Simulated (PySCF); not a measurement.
PySCF job for fluoromethane cation (CH₃F), SMILES CF (connectivity only; charge and spin as stated), charge +1, multiplicity 2, PBE/def2-TZVPD. The structure is a stationary point at B3LYP-D3(BJ)/def2-TZVP. The spin state was assumed, not searched.

```python
import numpy as np
from pyscf import gto, scf, dft, lo
from pyscf.data import radii
from pyscf.prop.polarizability import uks as pol

mol = gto.M(
    atom='''
    C     0.08282064    0.56631507   -0.00000000
    F    -0.01876715   -0.71674133    0.00000000
    H     1.08862672    0.97937042   -0.00000000
    H    -0.70832311    1.03670558   -0.72466900
    H    -0.70832311    1.03670558    0.72466900
    ''',
    basis='def2-TZVPD',
    charge=1,
    spin=1,
    max_memory=1600,
    verbose=4,
)
mf = dft.UKS(mol, xc='pbe').density_fit(auxbasis='def2-universal-jkfit')
mf.grids.level = 3
mf.conv_tol = 1e-10
mf.max_cycle = 100
mf.kernel()
fine, coarse = mf.grids, dft.Grids(mol).set(level=1).build(with_non0tab=True)
for _ in range(3):  # follow internal instabilities
    mf.grids = coarse
    mo, _, stable, _ = mf.stability(return_status=True, nroots=4)
    mf.grids = fine
    if stable:
        break
    mf.kernel(mf.make_rdm1(mo, mf.mo_occ))
mf.analyze()

# [left out here: the lines that compute and print the populations, bond orders and multipoles]
```

Output:

```
PySCF version 2.14.0

[INPUT] verbose = 4
[INPUT] num. atoms = 5
[INPUT] num. electrons = 17
[INPUT] charge = 1
[INPUT] spin (= nelec alpha-beta = 2S) = 1
[INPUT] symmetry False subgroup None
[INPUT] Mole.unit = angstrom
[INPUT] Symbol           X                Y                Z      unit          X                Y                Z       unit  Magmom
[INPUT]  1 C      0.082820640000   0.566315070000   0.000000000000 AA    0.156508327061   1.070180382514   0.000000000000 Bohr   0.0
[INPUT]  2 F     -0.018767150000  -0.716741330000   0.000000000000 AA   -0.035464773639  -1.354444815857   0.000000000000 Bohr   0.0
[INPUT]  3 H      1.088626720000   0.979370420000   0.000000000000 AA    2.057206352684   1.850741868300   0.000000000000 Bohr   0.0
[INPUT]  4 H     -0.708323110000   1.036705580000  -0.724669000000 AA   -1.338536685600   1.959089618008  -1.369425940962 Bohr   0.0
[INPUT]  5 H     -0.708323110000   1.036705580000   0.724669000000 AA   -1.338536685600   1.959089618008   1.369425940962 Bohr   0.0

nuclear repulsion = 38.5235108509219
number of shells = 42
number of NR pGTOs = 140
number of NR cGTOs = 104
basis = def2-TZVPD
ecp = {}


[settings echo left out]
init E= -139.695671624345
  alpha nocc = 9  HOMO = -0.302797558764563  LUMO = -0.0203543092246043
  beta  nocc = 8  HOMO = -0.385452431286453  LUMO = -0.30279755876456

WARN: HOMO -0.302797558764563 >= LUMO -0.30279755876456

cycle= 1 E= -139.172986058372  delta_E= 0.523  |g|= 0.26  |ddm|= 1.08
  alpha nocc = 9  HOMO = -0.619580199676451  LUMO = -0.267065112504586
  beta  nocc = 8  HOMO = -0.611647842754341  LUMO = -0.578798957794699
  HOMO = -0.611647842754  LUMO = -0.578798957795  gap/eV = 0.89386
cycle= 2 E= -139.029201999188  delta_E= 0.144  |g|= 0.689  |ddm|= 0.477
  alpha nocc = 9  HOMO = -0.643713899917824  LUMO = -0.246054667292317
  beta  nocc = 8  HOMO = -0.660462680968426  LUMO = -0.59038424751245
  HOMO = -0.643713899918  LUMO = -0.590384247512  gap/eV = 1.45117
[...]
MO #90  energy= 4.86558279522646   | 4.87770439168976   occ= 0 | 0
MO #91  energy= 6.37006375065934   | 6.39709137020688   occ= 0 | 0
MO #92  energy= 6.37256542360833   | 6.39933579757541   occ= 0 | 0
MO #93  energy= 6.52574383992544   | 6.54495748761036   occ= 0 | 0
MO #94  energy= 6.53429010627858   | 6.55202534462616   occ= 0 | 0
MO #95  energy= 6.87190805641061   | 6.89654098705032   occ= 0 | 0
MO #96  energy= 6.91830669681047   | 6.92165947348243   occ= 0 | 0
MO #97  energy= 6.99187155164277   | 7.00334647228542   occ= 0 | 0
MO #98  energy= 7.99851813661873   | 8.03392476417635   occ= 0 | 0
MO #99  energy= 8.00211756297894   | 8.03950016108207   occ= 0 | 0
MO #100 energy= 8.29131504304846   | 8.3268279377281    occ= 0 | 0
MO #101 energy= 8.34034205462676   | 8.34539111169318   occ= 0 | 0
MO #102 energy= 8.75280691418301   | 8.76652394862533   occ= 0 | 0
MO #103 energy= 21.8177574814045   | 21.8248571746516   occ= 0 | 0
MO #104 energy= 56.4421834837004   | 56.4525368586293   occ= 0 | 0

To work with the spin densities directly, `use mulliken_meta_spin()` only printing them here.

 ** Mulliken spin pop alpha/beta on meta-lowdin orthogonal AOs **
 ** Mulliken Spin Density (per AO)  **
spin_pop of  0 C 1s       -0.00000
spin_pop of  0 C 2s        0.00396
spin_pop of  0 C 3s        0.00013
spin_pop of  0 C 4s        0.00012
spin_pop of  0 C 5s        0.00000
spin_pop of  0 C 6s        0.00001
spin_pop of  0 C 2px      -0.00960
spin_pop of  0 C 2py      -0.00560
spin_pop of  0 C 2pz       0.35213
spin_pop of  0 C 3px       0.00026
spin_pop of  0 C 3py      -0.00003
spin_pop of  0 C 3pz       0.00148
spin_pop of  0 C 4px       0.00003
spin_pop of  0 C 4py       0.00004
spin_pop of  0 C 4pz       0.00007
spin_pop of  0 C 3dxy     -0.00024
spin_pop of  0 C 3dyz      0.00130
spin_pop of  0 C 3dz^2    -0.00030
spin_pop of  0 C 3dxz      0.00077
spin_pop of  0 C 3dx2-y2   -0.00013
spin_pop of  0 C 4dxy      0.00002
spin_pop of  0 C 4dyz      0.00010
spin_pop of  0 C 4dz^2    -0.00001
spin_pop of  0 C 4dxz      0.00014
spin_pop of  0 C 4dx2-y2   -0.00001
spin_pop of  0 C 5dxy      0.00004
spin_pop of  0 C 5dyz      0.00006
spin_pop of  0 C 5dz^2     0.00000
spin_pop of  0 C 5dxz      0.00011
spin_pop of  0 C 5dx2-y2    0.00000
spin_pop of  0 C 4f-3      0.00007
spin_pop of  0 C 4f-2      0.00001
spin_pop of  0 C 4f-1      0.00003
spin_pop of  0 C 4f+0     -0.00011
spin_pop of  0 C 4f+1      0.00003
spin_pop of  0 C 4f+2      0.00000
spin_pop of  0 C 4f+3      0.00000
spin_pop of  1 F 1s       -0.00000
spin_pop of  1 F 2s        0.00265
spin_pop of  1 F 3s        0.00000
spin_pop of  1 F 4s       -0.00002
spin_pop of  1 F 5s        0.00001
spin_pop of  1 F 6s        0.00001
spin_pop of  1 F 2px      -0.00012
spin_pop of  1 F 2py      -0.00030
spin_pop of  1 F 2pz       0.30098
spin_pop of  1 F 3px       0.00013
spin_pop of  1 F 3py       0.00009
spin_pop of  1 F 3pz       0.00157
spin_pop of  1 F 4px      -0.00001
spin_pop of  1 F 4py      -0.00001
spin_pop of  1 F 4pz      -0.00008
spin_pop of  1 F 5px      -0.00001
spin_pop of  1 F 5py       0.00002
spin_pop of  1 F 5pz      -0.00001
spin_pop of  1 F 3dxy     -0.00001
spin_pop of  1 F 3dyz     -0.00004
spin_pop of  1 F 3dz^2     0.00003
spin_pop of  1 F 3dxz      0.00002
spin_pop of  1 F 3dx2-y2   -0.00003
spin_pop of  1 F 4dxy      0.00002
spin_pop of  1 F 4dyz      0.00009
spin_pop of  1 F 4dz^2     0.00002
spin_pop of  1 F 4dxz      0.00002
spin_pop of  1 F 4dx2-y2    0.00001
spin_pop of  1 F 5dxy      0.00001
spin_pop of  1 F 5dyz      0.00002
spin_pop of  1 F 5dz^2     0.00000
spin_pop of  1 F 5dxz      0.00001
spin_pop of  1 F 5dx2-y2    0.00003
spin_pop of  1 F 4f-3     -0.00000
spin_pop of  1 F 4f-2      0.00000
spin_pop of  1 F 4f-1     -0.00002
spin_pop of  1 F 4f+0     -0.00002
spin_pop of  1 F 4f+1     -0.00000
spin_pop of  1 F 4f+2      0.00000
spin_pop of  1 F 4f+3     -0.00000
spin_pop of  2 H 1s       -0.01177
spin_pop of  2 H 2s       -0.00015
spin_pop of  2 H 3s        0.00004
spin_pop of  2 H 2px       0.00005
spin_pop of  2 H 2py      -0.00001
spin_pop of  2 H 2pz       0.00010
spin_pop of  2 H 3px       0.00000
spin_pop of  2 H 3py       0.00002
spin_pop of  2 H 3pz       0.00037
spin_pop of  3 H 1s        0.17862
spin_pop of  3 H 2s        0.00097
spin_pop of  3 H 3s        0.00034
spin_pop of  3 H 2px       0.00044
spin_pop of  3 H 2py       0.00003
spin_pop of  3 H 2pz      -0.00014
spin_pop of  3 H 3px       0.00016
spin_pop of  3 H 3py       0.00007
spin_pop of  3 H 3pz       0.00021
spin_pop of  4 H 1s        0.17862
spin_pop of  4 H 2s        0.00097
spin_pop of  4 H 3s        0.00034
spin_pop of  4 H 2px       0.00044
spin_pop of  4 H 2py       0.00003
spin_pop of  4 H 2pz      -0.00014
spin_pop of  4 H 3px       0.00016
spin_pop of  4 H 3py       0.00007
spin_pop of  4 H 3pz       0.00021
 ** Mulliken Spin Density (per atom)  **
spin density of  0 C =      0.34489
spin density of  1 F =      0.30505
spin density of  2 H =     -0.01135
spin density of  3 H =      0.18070
spin density of  4 H =      0.18070
 ** Mulliken pop alpha/beta on meta-lowdin orthogonal AOs **
 ** Mulliken pop       alpha | beta **
pop of  0 C 1s        0.99992 | 0.99993
pop of  0 C 2s        0.52732 | 0.52336
pop of  0 C 3s        0.00294 | 0.00281
pop of  0 C 4s        0.00104 | 0.00093
pop of  0 C 5s        0.00009 | 0.00008
pop of  0 C 6s        0.00004 | 0.00004
pop of  0 C 2px       0.58816 | 0.59776
pop of  0 C 2py       0.35484 | 0.36044
pop of  0 C 2pz       0.61516 | 0.26304
pop of  0 C 3px       0.00339 | 0.00313
pop of  0 C 3py       0.00490 | 0.00493
pop of  0 C 3pz       0.00299 | 0.00151
pop of  0 C 4px       0.00096 | 0.00093
pop of  0 C 4py       0.00088 | 0.00084
pop of  0 C 4pz       0.00030 | 0.00023
pop of  0 C 3dxy      0.00282 | 0.00305
pop of  0 C 3dyz      0.00189 | 0.00058
pop of  0 C 3dz^2     0.00028 | 0.00058
pop of  0 C 3dxz      0.00137 | 0.00060
pop of  0 C 3dx2-y2    0.00121 | 0.00135
pop of  0 C 4dxy      0.00027 | 0.00025
pop of  0 C 4dyz      0.00025 | 0.00014
pop of  0 C 4dz^2     0.00007 | 0.00009
pop of  0 C 4dxz      0.00014 | 0.00000
pop of  0 C 4dx2-y2    0.00014 | 0.00014
pop of  0 C 5dxy      0.00024 | 0.00020
pop of  0 C 5dyz      0.00023 | 0.00016
pop of  0 C 5dz^2     0.00009 | 0.00009
pop of  0 C 5dxz      0.00019 | 0.00007
pop of  0 C 5dx2-y2    0.00017 | 0.00017
pop of  0 C 4f-3      0.00079 | 0.00071
pop of  0 C 4f-2      0.00002 | 0.00001
pop of  0 C 4f-1      0.00018 | 0.00015
pop of  0 C 4f+0      0.00010 | 0.00021
pop of  0 C 4f+1      0.00034 | 0.00031
pop of  0 C 4f+2      0.00002 | 0.00002
pop of  0 C 4f+3      0.00010 | 0.00010
pop of  1 F 1s        0.99997 | 0.99998
pop of  1 F 2s        0.90789 | 0.90524
pop of  1 F 3s        0.00154 | 0.00153
pop of  1 F 4s        0.00014 | 0.00016
pop of  1 F 5s        0.00017 | 0.00016
pop of  1 F 6s        0.00022 | 0.00021
pop of  1 F 2px       0.97191 | 0.97203
pop of  1 F 2py       0.76433 | 0.76463
pop of  1 F 2pz       0.97234 | 0.67136
pop of  1 F 3px       0.00310 | 0.00297
pop of  1 F 3py       0.00129 | 0.00120
pop of  1 F 3pz       0.00280 | 0.00122
pop of  1 F 4px       0.00015 | 0.00016
pop of  1 F 4py       0.00009 | 0.00011
pop of  1 F 4pz       0.00014 | 0.00022
pop of  1 F 5px       0.00005 | 0.00006
pop of  1 F 5py       0.00049 | 0.00047
pop of  1 F 5pz       0.00006 | 0.00006
pop of  1 F 3dxy      0.00114 | 0.00115
pop of  1 F 3dyz      0.00115 | 0.00119
pop of  1 F 3dz^2     0.00090 | 0.00087
pop of  1 F 3dxz      0.00002 | 0.00000
pop of  1 F 3dx2-y2    0.00258 | 0.00261
pop of  1 F 4dxy      0.00027 | 0.00026
pop of  1 F 4dyz      0.00019 | 0.00010
pop of  1 F 4dz^2     0.00028 | 0.00026
pop of  1 F 4dxz      0.00003 | 0.00001
pop of  1 F 4dx2-y2    0.00071 | 0.00070
pop of  1 F 5dxy      0.00005 | 0.00004
pop of  1 F 5dyz      0.00003 | 0.00001
pop of  1 F 5dz^2     0.00008 | 0.00008
pop of  1 F 5dxz      0.00003 | 0.00002
pop of  1 F 5dx2-y2    0.00015 | 0.00012
pop of  1 F 4f-3      0.00010 | 0.00010
pop of  1 F 4f-2      0.00000 | 0.00000
pop of  1 F 4f-1      0.00004 | 0.00006
pop of  1 F 4f+0      0.00001 | 0.00002
pop of  1 F 4f+1      0.00000 | 0.00000
pop of  1 F 4f+2      0.00003 | 0.00003
pop of  1 F 4f+3      0.00005 | 0.00005
pop of  2 H 1s        0.37430 | 0.38607
pop of  2 H 2s        0.00425 | 0.00440
pop of  2 H 3s        0.00257 | 0.00253
pop of  2 H 2px       0.00096 | 0.00091
pop of  2 H 2py       0.00064 | 0.00066
pop of  2 H 2pz       0.00033 | 0.00022
pop of  2 H 3px       0.00033 | 0.00033
pop of  2 H 3py       0.00074 | 0.00073
pop of  2 H 3pz       0.00078 | 0.00042
pop of  3 H 1s        0.42352 | 0.24490
pop of  3 H 2s        0.00445 | 0.00347
pop of  3 H 3s        0.00184 | 0.00150
pop of  3 H 2px       0.00062 | 0.00018
pop of  3 H 2py       0.00049 | 0.00047
pop of  3 H 2pz       0.00056 | 0.00070
pop of  3 H 3px       0.00067 | 0.00051
pop of  3 H 3py       0.00066 | 0.00059
pop of  3 H 3pz       0.00056 | 0.00035
pop of  4 H 1s        0.42352 | 0.24490
pop of  4 H 2s        0.00445 | 0.00347
pop of  4 H 3s        0.00184 | 0.00150
pop of  4 H 2px       0.00062 | 0.00018
pop of  4 H 2py       0.00049 | 0.00047
pop of  4 H 2pz       0.00056 | 0.00070
pop of  4 H 3px       0.00067 | 0.00051
pop of  4 H 3py       0.00066 | 0.00059
pop of  4 H 3pz       0.00056 | 0.00035
In total             9.00000 | 8.00000
 [note: PySCF takes these on meta-Lowdin orbitals]
 ** Mulliken atomic charges   ( Nelec_alpha | Nelec_beta ) **
charge of  0C =      0.11720  (     3.11384      2.76895 )
charge of  1F =      0.03605  (     4.63450      4.32945 )
charge of  2H =      0.21883  (     0.38491      0.39626 )
charge of  3H =      0.31396  (     0.43337      0.25267 )
charge of  4H =      0.31396  (     0.43337      0.25267 )

WARN: System has nonzero charge 1; the dipole moment is origin-dependent.
Location of origin: [0. 0. 0.]

Dipole moment(X, Y, Z, Debye): -0.77491,  3.55999, -0.00000
Mulliken charges [0.0021 0.0798 0.368  0.2751 0.2751] spin [ 0.3081  0.2884 -0.0135  0.2085  0.2085]
lowdin charges [0.0865 0.2556 0.1543 0.2518 0.2518] spin [0.3901 0.3146 0.0067 0.1443 0.1443]
meta_lowdin charges [0.1172 0.036  0.2188 0.314  0.314 ] spin [ 0.3449  0.3051 -0.0114  0.1807  0.1807]
bond order C1-F2: Mayer 1.252, Wiberg (Lowdin) 2.427
bond order C1-H3: Mayer 0.843, Wiberg (Lowdin) 0.833
bond order F2-H3: Mayer 0.012, Wiberg (Lowdin) 0.186
bond order C1-H4: Mayer 0.767, Wiberg (Lowdin) 0.685
bond order F2-H4: Mayer 0.078, Wiberg (Lowdin) 0.199
bond order C1-H5: Mayer 0.767, Wiberg (Lowdin) 0.685
bond order F2-H5: Mayer 0.078, Wiberg (Lowdin) 0.199
bond order H4-H5: Mayer 0.079, Wiberg (Lowdin) 0.150
dipole / D [-0.7749  3.56   -0.    ] traceless quadrupole (Buckingham) / D A [[-0.1278 -1.6069  0.    ]
 [-1.6069  1.908  -0.    ]
 [ 0.     -0.     -1.7802]]
ESP charges [-0.0053  0.1577  0.2436  0.302   0.302 ]
Isotropic polarizability 14.6748451298
Polarizability anisotropy 4.42890365132
```

The calculation finished and met its thresholds. The polarizabilities are in bohr³. The printed anisotropy uses only the diagonal elements of the tensor; in this orientation the xy element is not zero (−1.15 bohr³), so the true, rotation-invariant anisotropy is larger.

Cost: about 40 core-seconds (a rough figure).
